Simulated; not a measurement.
Born–Oppenheimer molecular dynamics of AlF2 (3 atoms, charge 0, multiplicity 2). It starts from a relaxed structure.

These are results of UKS PBE-D4/STO-3G, not measurements.

* ensemble: NVE (Milne-controlled integrator)
* time step: 1 fs
* steps asked: 166
* starting velocities drawn for: 1500 K
* seed: 344845

First frame:

```xyz
3
Properties=species:S:1:pos:R:3
F 0.451 -1.322 0.096
Al 0.469 0.336 0.296
F -0.930 0.921 -0.405
```

(1) What does the run give?

(2) What happens to the structure?

(3) How do temperature and energy run in time?

Results:

(1) All steps were run.

* steps done: 166
* time covered: 166 fs
* mean temperature over the second half: 738 K
* spread of the potential energy over the second half: 14.1 meV per atom
* mean potential energy of the second half above the start: 32.8 meV per atom

The conserved energy stayed within 0.025 meV per atom of its start (net change -0.006 meV per atom), so the integration is sound. The temperature averaged 0.49 of the 1500 K drawn at the start: a run that starts near a minimum puts about half its kinetic energy into the potential. A run of 0.17 ps of so small a system gives no equilibrium averages. Limits of this set-up: minimal basis.

(2) The same pairs are bonded in the first frame and the last. Pairs count as bonded within 1.25 times the sum of covalent radii (0.12 Å more for H–H). The details hang on the random start.

(3) 
```json
{"time (fs)": "0.0", "T (K)": "1500", "potential energy less start (eV)": "0.000", "conserved less start (meV/atom)": "0.00"}
{"time (fs)": "5.0", "T (K)": "900", "potential energy less start (eV)": "0.078", "conserved less start (meV/atom)": "-0.01"}
{"time (fs)": "10.0", "T (K)": "213", "potential energy less start (eV)": "0.166", "conserved less start (meV/atom)": "-0.01"}
{"time (fs)": "15.0", "T (K)": "476", "potential energy less start (eV)": "0.132", "conserved less start (meV/atom)": "-0.01"}
{"time (fs)": "20.0", "T (K)": "1208", "potential energy less start (eV)": "0.038", "conserved less start (meV/atom)": "-0.01"}
{"time (fs)": "25.0", "T (K)": "1016", "potential energy less start (eV)": "0.063", "conserved less start (meV/atom)": "-0.01"}
{"time (fs)": "30.0", "T (K)": "108", "potential energy less start (eV)": "0.180", "conserved less start (meV/atom)": "-0.01"}
{"time (fs)": "35.0", "T (K)": "450", "potential energy less start (eV)": "0.136", "conserved less start (meV/atom)": "-0.01"}
{"time (fs)": "40.0", "T (K)": "1125", "potential energy less start (eV)": "0.048", "conserved less start (meV/atom)": "-0.01"}
{"time (fs)": "45.0", "T (K)": "854", "potential energy less start (eV)": "0.084", "conserved less start (meV/atom)": "-0.01"}
{"time (fs)": "50.0", "T (K)": "296", "potential energy less start (eV)": "0.156", "conserved less start (meV/atom)": "-0.01"}
{"time (fs)": "55.0", "T (K)": "397", "potential energy less start (eV)": "0.143", "conserved less start (meV/atom)": "-0.01"}
{"time (fs)": "60.0", "T (K)": "1107", "potential energy less start (eV)": "0.051", "conserved less start (meV/atom)": "-0.01"}
{"time (fs)": "65.0", "T (K)": "1267", "potential energy less start (eV)": "0.030", "conserved less start (meV/atom)": "-0.01"}
{"time (fs)": "70.0", "T (K)": "619", "potential energy less start (eV)": "0.114", "conserved less start (meV/atom)": "-0.01"}
{"time (fs)": "75.0", "T (K)": "584", "potential energy less start (eV)": "0.118", "conserved less start (meV/atom)": "-0.01"}
{"time (fs)": "80.0", "T (K)": "1099", "potential energy less start (eV)": "0.052", "conserved less start (meV/atom)": "-0.01"}
{"time (fs)": "85.0", "T (K)": "1017", "potential energy less start (eV)": "0.062", "conserved less start (meV/atom)": "-0.01"}
{"time (fs)": "90.0", "T (K)": "363", "potential energy less start (eV)": "0.147", "conserved less start (meV/atom)": "-0.01"}
{"time (fs)": "95.0", "T (K)": "251", "potential energy less start (eV)": "0.161", "conserved less start (meV/atom)": "-0.01"}
{"time (fs)": "100.0", "T (K)": "861", "potential energy less start (eV)": "0.083", "conserved less start (meV/atom)": "-0.01"}
{"time (fs)": "105.0", "T (K)": "1038", "potential energy less start (eV)": "0.060", "conserved less start (meV/atom)": "-0.01"}
{"time (fs)": "110.0", "T (K)": "521", "potential energy less start (eV)": "0.127", "conserved less start (meV/atom)": "-0.01"}
{"time (fs)": "115.0", "T (K)": "526", "potential energy less start (eV)": "0.126", "conserved less start (meV/atom)": "-0.01"}
{"time (fs)": "120.0", "T (K)": "1138", "potential energy less start (eV)": "0.047", "conserved less start (meV/atom)": "-0.01"}
{"time (fs)": "125.0", "T (K)": "1180", "potential energy less start (eV)": "0.041", "conserved less start (meV/atom)": "-0.01"}
{"time (fs)": "130.0", "T (K)": "579", "potential energy less start (eV)": "0.119", "conserved less start (meV/atom)": "-0.01"}
{"time (fs)": "135.0", "T (K)": "415", "potential energy less start (eV)": "0.140", "conserved less start (meV/atom)": "-0.01"}
{"time (fs)": "140.0", "T (K)": "887", "potential energy less start (eV)": "0.079", "conserved less start (meV/atom)": "-0.01"}
{"time (fs)": "145.0", "T (K)": "1142", "potential energy less start (eV)": "0.046", "conserved less start (meV/atom)": "-0.01"}
{"time (fs)": "150.0", "T (K)": "658", "potential energy less start (eV)": "0.109", "conserved less start (meV/atom)": "-0.01"}
{"time (fs)": "155.0", "T (K)": "162", "potential energy less start (eV)": "0.173", "conserved less start (meV/atom)": "-0.01"}
{"time (fs)": "160.0", "T (K)": "733", "potential energy less start (eV)": "0.099", "conserved less start (meV/atom)": "-0.01"}
{"time (fs)": "165.0", "T (K)": "1155", "potential energy less start (eV)": "0.045", "conserved less start (meV/atom)": "-0.01"}
```

Time of the run: 2.9 min on 1 thread of Arm Neoverse N1, with other jobs on the host, peak memory 0.1 GiB.
